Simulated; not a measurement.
Input file for the program: R-PBE0/def2-TZVPPD on NH3 (SMILES N). Files ending in .json are basis or fitting sets from the Basis Set Exchange.

Input:
```yaml
crystal:
  periodic: [false, false, false]
  atoms:
    - {symbol: N, position_ang: [-0.03034345, 0.07698428, 0.60922851]}
    - {symbol: H, position_ang: [-0.51995666, -0.75468028, 0.29908219]}
    - {symbol: H, position_ang: [-0.46507338, 0.88208142, 0.17286457]}
    - {symbol: H, position_ang: [0.92844309, 0.01983771, 0.28511500]}
basis:
  gaussian:
    orbitals: def2-TZVPPD.json
hamiltonian:
  xc: {name: PBE0}
scf: {lower_state_search: off}
```

### Question
Give the final energy of this run.

### Answer
-56.5171 hartree.
